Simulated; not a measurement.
**Nudged elastic band run: C4H10S**

Input file:

```yaml
crystal:
  periodic: [false, false, false]
  atoms:
    - { symbol: C, position_ang: [-0.45092, 1.556779, 1.083095] }
    - { symbol: C, position_ang: [0.513063, 0.542168, 0.433701] }
    - { symbol: C, position_ang: [-0.208385, -0.627365, -0.301813] }
    - { symbol: C, position_ang: [0.834414, -1.656216, -0.802705] }
    - { symbol: S, position_ang: [-1.20878, -0.090272, -1.733051] }
    - { symbol: H, position_ang: [0.112204, 2.31835, 1.636902] }
    - { symbol: H, position_ang: [-1.053777, 2.066501, 0.321282] }
    - { symbol: H, position_ang: [-1.130219, 1.054454, 1.78413] }
    - { symbol: H, position_ang: [1.156777, 0.108885, 1.215579] }
    - { symbol: H, position_ang: [1.170951, 1.064079, -0.278059] }
    - { symbol: H, position_ang: [-0.864965, -1.133173, 0.428034] }
    - { symbol: H, position_ang: [0.339133, -2.509059, -1.284266] }
    - { symbol: H, position_ang: [1.51405, -1.19507, -1.531081] }
    - { symbol: H, position_ang: [1.433913, -2.031236, 0.036846] }
    - { symbol: H, position_ang: [-2.179359, 0.480474, -0.979194] }
basis:
  gaussian: { orbitals: STO-3G }
hamiltonian:
  xc: pbe0
  dispersion: d4
neb:
  order_check: false
  images: 5
  f_tol: 0.05
  max_iterations: 51
  final_atoms:
    - { symbol: C, position_ang: [-0.4263247, 1.60599699, 1.01946757] }
    - { symbol: C, position_ang: [0.52384836, 0.5901045, 0.3524802] }
    - { symbol: C, position_ang: [-0.20199604, -0.65515322, -0.24011599] }
    - { symbol: C, position_ang: [0.84166641, -1.66076359, -0.78486628] }
    - { symbol: S, position_ang: [-1.36875114, -0.25326531, -1.58769232] }
    - { symbol: H, position_ang: [0.14687371, 2.42823839, 1.46581716] }
    - { symbol: H, position_ang: [-1.11956593, 2.03371429, 0.28454885] }
    - { symbol: H, position_ang: [-1.01440464, 1.12688978, 1.81306689] }
    - { symbol: H, position_ang: [1.25254928, 0.23674211, 1.09913061] }
    - { symbol: H, position_ang: [1.09232354, 1.08964054, -0.44689693] }
    - { symbol: H, position_ang: [-0.75593352, -1.1463688, 0.57910076] }
    - { symbol: H, position_ang: [1.41584813, -1.21455094, -1.60727675] }
    - { symbol: H, position_ang: [1.54426465, -1.94719881, 0.00833473] }
    - { symbol: H, position_ang: [0.35069307, -2.56813597, -1.15909539] }
    - { symbol: H, position_ang: [-2.30299118, 0.28340905, -0.76660311] }
  initial_path:
    images:
      - { positions_ang: [[-0.45092, 1.556779, 1.083095], [0.513063, 0.542168, 0.433701], [-0.208385, -0.627365, -0.301813], [0.834414, -1.656216, -0.802705], [-1.20878, -0.090272, -1.733051], [0.112204, 2.31835, 1.636902], [-1.053777, 2.066501, 0.321282], [-1.130219, 1.054454, 1.78413], [1.156777, 0.108885, 1.215579], [1.170951, 1.064079, -0.278059], [-0.864965, -1.133173, 0.428034], [0.339133, -2.509059, -1.284266], [1.51405, -1.19507, -1.531081], [1.433913, -2.031236, 0.036846], [-2.179359, 0.480474, -0.979194]] }
      - { positions_ang: [[-0.4264065, 1.54892101, 1.06045367], [0.50697633, 0.55429318, 0.39424271], [-0.21975462, -0.64420149, -0.27453321], [0.85064928, -1.66463093, -0.77842436], [-1.26200219, -0.16181588, -1.68424583], [0.12715754, 2.34445097, 1.57621146], [-1.06971188, 2.05724111, 0.31498469], [-1.07563922, 1.07206427, 1.78543123], [1.19320645, 0.17187768, 1.1725334], [1.12786993, 1.07356204, -0.34259603], [-0.84180815, -1.1336654, 0.49254099], [0.56094201, -2.16230562, -1.46206146], [1.60119851, -1.28683727, -1.10231954], [1.12197222, -2.24390261, -0.19807496], [-2.2165497, 0.42424795, -0.92474277]] }
      - { positions_ang: [[-0.401893, 1.54106301, 1.03781235], [0.50088965, 0.56641836, 0.35478443], [-0.23112425, -0.66103798, -0.24725341], [0.86688455, -1.67304586, -0.75414372], [-1.31522439, -0.23335976, -1.63544066], [0.14211109, 2.37055194, 1.51552091], [-1.08564677, 2.04798121, 0.30868738], [-1.02105943, 1.08967455, 1.78673247], [1.2296359, 0.23487035, 1.12948781], [1.08478885, 1.08304508, -0.40713306], [-0.8186513, -1.1341578, 0.55704799], [0.78275103, -1.81555225, -1.63985692], [1.68834703, -1.37860454, -0.67355808], [0.81003144, -2.45656921, -0.43299593], [-2.25374041, 0.3680219, -0.87029155]] }
      - { positions_ang: [[-0.3773795, 1.53320502, 1.01517102], [0.49480298, 0.57854354, 0.31532614], [-0.24249387, -0.67787447, -0.21997362], [0.88311983, -1.68146079, -0.72986308], [-1.36844658, -0.30490365, -1.58663548], [0.15706463, 2.39665292, 1.45483037], [-1.10158165, 2.03872132, 0.30239006], [-0.96647965, 1.10728482, 1.7880337], [1.26606535, 0.29786303, 1.08644221], [1.04170778, 1.09252812, -0.4716701], [-0.79549445, -1.13465019, 0.62155498], [1.00456004, -1.46879887, -1.81765238], [1.77549554, -1.47037181, -0.24479662], [0.49809065, -2.66923582, -0.66791689], [-2.29093111, 0.31179585, -0.81584032]] }
      - { positions_ang: [[-0.39369457, 1.55746901, 1.0166032], [0.50448477, 0.58239719, 0.32771083], [-0.22899459, -0.67030072, -0.22668774], [0.86930202, -1.67456173, -0.74819748], [-1.3685481, -0.28769087, -1.58698776], [0.15366766, 2.40718141, 1.45849263], [-1.10757641, 2.03705231, 0.29644299], [-0.98245464, 1.11381981, 1.7963781], [1.26155999, 0.27748939, 1.09067168], [1.0585797, 1.09156559, -0.46341237], [-0.78230748, -1.1385564, 0.60740358], [1.14165607, -1.38404956, -1.74752717], [1.69841858, -1.62931415, -0.1604195], [0.44895812, -2.63553587, -0.83164306], [-2.29495113, 0.30233358, -0.79942792]] }
      - { positions_ang: [[-0.41000963, 1.581733, 1.01803538], [0.51416657, 0.58625085, 0.34009551], [-0.21549531, -0.66272697, -0.23340186], [0.85548422, -1.66766266, -0.76653188], [-1.36864962, -0.27047809, -1.58734004], [0.15027068, 2.4177099, 1.46215489], [-1.11357117, 2.0353833, 0.29049592], [-0.99842964, 1.12035479, 1.80472249], [1.25705464, 0.25711575, 1.09490114], [1.07545162, 1.09060307, -0.45515465], [-0.7691205, -1.1424626, 0.59325217], [1.2787521, -1.29930025, -1.67740196], [1.62134161, -1.78825648, -0.07604239], [0.3998256, -2.60183592, -0.99536922], [-2.29897116, 0.29287132, -0.78301551]] }
      - { positions_ang: [[-0.4263247, 1.60599699, 1.01946757], [0.52384836, 0.5901045, 0.3524802], [-0.20199604, -0.65515322, -0.24011599], [0.84166641, -1.66076359, -0.78486628], [-1.36875114, -0.25326531, -1.58769232], [0.14687371, 2.42823839, 1.46581716], [-1.11956593, 2.03371429, 0.28454885], [-1.01440464, 1.12688978, 1.81306689], [1.25254928, 0.23674211, 1.09913061], [1.09232354, 1.08964054, -0.44689693], [-0.75593352, -1.1463688, 0.57910076], [1.41584813, -1.21455094, -1.60727675], [1.54426465, -1.94719881, 0.00833473], [0.35069307, -2.56813597, -1.15909539], [-2.30299118, 0.28340905, -0.76660311]] }
```

Command:

```bash
$ dft run input.yaml --threads 1 --pin off --max-ram 2048MiB --backend cpu --events-out ev --progress --plain --runs-dir out
```

Output, in part (warnings, iteration lines, the closing report on the highest movable image, with atoms numbered from 0):

```
NEB end point (image 0): max|allowed force component| = 1.327e-2 eV/Å (the criterion of neb.relax_end_points is 1.000e-2)
NEB end point (image 6): max|allowed force component| = 6.956e-3 eV/Å (the criterion of neb.relax_end_points is 1.000e-2)
NEB iter   1: max|band force component| = 1.683e1 eV/Å  barrier→ = 5.0029 eV  barrier← = 5.0031 eV  Δτ_max = 0.1996 Å  (137 SCF iters)
NEB iter   2: max|band force component| = 2.009e0 eV/Å  barrier→ = 0.3413 eV  barrier← = 0.3415 eV  Δτ_max = 0.1986 Å  (115 SCF iters)
NEB iter   3: max|band force component| = 8.649e-1 eV/Å  barrier→ = 0.1609 eV  barrier← = 0.1611 eV  Δτ_max = 0.0999 Å  (111 SCF iters)
NEB iter   4: max|band force component| = 3.207e-1 eV/Å  barrier→ = 0.1387 eV  barrier← = 0.1388 eV  CI = image 3  Δτ_max = 0.0338 Å  (116 SCF iters)
NEB iter   5: max|band force component| = 1.478e-1 eV/Å  barrier→ = 0.1346 eV  barrier← = 0.1348 eV  CI = image 3  Δτ_max = 0.0221 Å  (108 SCF iters)
NEB iter   6: max|band force component| = 5.704e-2 eV/Å  barrier→ = 0.1345 eV  barrier← = 0.1346 eV  CI = image 3  Δτ_max = 0.0170 Å  (109 SCF iters)
NEB iter   7: max|band force component| = 1.647e-2 eV/Å  barrier→ = 0.1344 eV  barrier← = 0.1345 eV  CI = image 3  Δτ_max = 0.0000 Å  (201 SCF iters)
Total energy: -14967.61748228 eV, -550.0497970583 hartree
Atom 0 at    -0.444299     1.586281     1.048517 Å, force     0.001441    -0.001288     0.004161 eV/Å
Atom 1 at     0.515570     0.577693     0.384018 Å, force    -0.001925    -0.000646    -0.000377 eV/Å
Atom 2 at    -0.203207    -0.643051    -0.268010 Å, force     0.002718    -0.003462     0.004034 eV/Å
Atom 3 at     0.848274    -1.670952    -0.794351 Å, force     0.001310     0.004426     0.005207 eV/Å
Atom 4 at    -1.312446    -0.186093    -1.646189 Å, force    -0.004778     0.006188    -0.003577 eV/Å
Atom 5 at     0.124388     2.380452     1.548247 Å, force    -0.000159     0.000947    -0.000125 eV/Å
Atom 6 at    -1.099662     2.054377     0.303717 Å, force    -0.001206    -0.000414    -0.004413 eV/Å
Atom 7 at    -1.072368     1.089115     1.799333 Å, force     0.001099     0.001590    -0.001738 eV/Å
Atom 8 at     1.212097     0.192808     1.145635 Å, force     0.002233     0.000086     0.001369 eV/Å
Atom 9 at     1.118598     1.092024    -0.379937 Å, force    -0.000107    -0.000731     0.000323 eV/Å
Atom 10 at    -0.803846    -1.129012     0.520062 Å, force    -0.000530     0.001299    -0.002636 eV/Å
Atom 11 at     0.719586    -1.860989    -1.867483 Å, force     0.000263    -0.000861    -0.003662 eV/Å
Atom 12 at     1.868396    -1.299196    -0.639274 Å, force     0.001328    -0.001166     0.000153 eV/Å
Atom 13 at     0.753246    -2.629285    -0.269897 Å, force    -0.000443    -0.002821    -0.000487 eV/Å
Atom 14 at    -2.246226     0.395128    -0.854987 Å, force    -0.001245    -0.003146     0.001767 eV/Å
Dipole moment:     0.017397     0.016151     0.212611 e Å
```

It converged. A vibrational analysis at the climbing image gives one clearly imaginary mode, 231i cm⁻¹: a first-order saddle point. Limits of this set-up: minimal basis.

Final band (atoms are numbered from 1 in the order of the input):

```csv
image,path coordinate (Å),energy (kJ/mol),dihedral S5–C3–C4–H12 (°)
0,0.00,0.0,-58
1,0.58,3.2,-39
2,1.16,9.7,-19
3,1.74,13.0,2
4,2.33,9.5,23
5,2.91,3.0,43
6,3.50,0.0,62
```

The run took 4.1 min on 1 thread of Intel(R) Xeon(R) Platinum 8488C (Sapphire Rapids), with other jobs on the host, peak memory 0.14 GiB.
